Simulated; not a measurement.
# Rh2N3: from a trial structure to a relaxed crystal

Computed with an electronic-structure code, DFT PBE, scalar-relativistic, plane waves, PAW.

The start puts Rh2N3 on the A-type sesquioxide structure type (P-3m1, No. 164), with Rh in place of La, N in place of O, at a guessed volume.

The final relaxation ran on this input, with the default PAW datasets:

```yaml
crystal:
  lattice:
    - [3.06179179, 0.0, 0.0]
    - [-1.530895895, 2.6515894712, 0.0]
    - [0.0, 0.0, 7.4987801381]
  atoms:
    - { symbol: Rh, position: [0.3333333333, 0.6666666667, 0.1861337918] }
    - { symbol: Rh, position: [0.6666666667, 0.3333333333, 0.8138662082] }
    - { symbol: "N", position: [0.0, 0.0, 0.0] }
    - { symbol: "N", position: [0.3333333333, 0.6666666667, 0.7105902285] }
    - { symbol: "N", position: [0.6666666667, 0.3333333333, 0.2894097715] }
basis:
  ecutwfc: 420
kpoints:
  mp_grid: { grid: [12, 12, 6] }
hamiltonian:
  xc: pbe
scf:
  occupations: { method: gaussian, width: 0.1 }
output:
  forces: true
  stress: true
  eigenvalues: true
relax:
  adjacent_minimum: "off"
  f_tol: 0.01
  max_steps: 80
  cell: { stress_tol: 0.05 }
```

Launched as:

```bash
dft run input.yaml --threads 1 --pin off --max-ram 2560MiB --backend cpu --events-out ev --progress --plain --runs-dir out
```

Time: 83 s on 1 thread of Intel(R) Xeon(R) Platinum 8488C (Sapphire Rapids), on a shared host, peak memory 0.48 GiB.

End of the output:

```
SCF converged after 7 iterations
Free energy (F): -13953.173775 eV
Harris-Foulkes:  -13953.173775 eV  (|F-HF|=1.82e-12)
Internal energy: -13953.156900 eV  (E = F + TS)
E sigma→0 (E₀):  -13953.165338 eV
Entropy (-TS):   -0.016874 eV (-3.375 meV/atom)
Fermi energy:    11.909627 eV
--- Per-component energies (eV) ---
  E_band       = -495.322063
  E_kinetic    = 1523.866169
  E_local      = -6698.361683  (includes V_loc(G=0)·N_el)
  E_nonlocal   = 845.601205
  E_hartree    = 2603.891784
  E_xc         = -619.088945
  E_vxc        = -779.602510  (∫ρ·V_xc dr)
  E_paw        = -7552.077782  (= ΣΔE_a)
  E_vpaw       = -594.610526  (= ΣTr[D̂ρ^β])
  E_aug_tail   = 0.001865  (compensation charges beyond the density's cutoff)
  E_ewald      = -4056.989514
  E_smearing   = -0.016874  (= −TS)
  E_closure    = 0.000000  (closes the sum)
  Σ components = -13953.173775   (vs F -13953.173775, Δ=0.00e0)
--- Forces (eV/Å), atoms counted from 1 ---
  atom   1  Rh     0.00000000     0.00000000    -0.00014264
  atom   2  Rh     0.00000000     0.00000000     0.00014264
  atom   3  N      0.00000000     0.00000000     0.00000000
  atom   4  N      0.00000000     0.00000000    -0.00012668
  atom   5  N      0.00000000     0.00000000     0.00012668
  max |Σ_I F_I| component: 7.40e-17 eV/Å
--- Stress (GPa, compression-positive) ---
        0.002162       0.000000       0.000000
        0.000000       0.002162       0.000000
        0.000000       0.000000       0.042275
  P = ⅓ Tr σ = 0.0155 GPa (0.155 kbar)
--- Relaxed structure (7 steps of the walk, 7 accepted, 2 SCFs on fresh bases) ---
  F+E_penalty+E_count = -13953.17377473 eV   max|allowed force component| = 1.426e-4 eV/Å   (the final SCF, on the basis selected at the relaxed cell)
  cell:  # Å, volume = 61.8169 Å³
    - [3.057842, 0.000000, 0.0]
    - [-1.528921, 2.648169, 0.000000]
    - [0.000000, 0.000000, 7.633901]
  atoms:
    - { symbol: Rh, position: [0.333333, 0.666667, 0.184742] }
    - { symbol: Rh, position: [0.666667, 0.333333, 0.815258] }
    - { symbol: N, position: [0.000000, 0.000000, 0.000000] }
    - { symbol: N, position: [0.333333, 0.666667, 0.713832] }
    - { symbol: N, position: [0.666667, 0.333333, 0.286168] }
```

Absolute energies hang on the potentials; compare differences alone.

The result has space group P-3m1 (No. 164). Rh is coordinated by 3 N at 1.93 Å and 3 N at 2.26 Å; around N on Wyckoff site a (1 atom of the primitive cell) lie 6 Rh at 2.26 Å; N on Wyckoff site d (2 atoms of the primitive cell) is coordinated by 3 Rh at 1.93 Å.

Against the elements it lies at 0.93 eV/atom. Formation energies are uncorrected and refer to the elements' standard structures at the same level (N₂ as a molecule).

The k mesh leaves about 4 meV/atom of noise in metals. Weakly bound directions are ill-defined at this level, which has no dispersion term.

Symmetry constrained the relaxation, so the result can be a saddle point.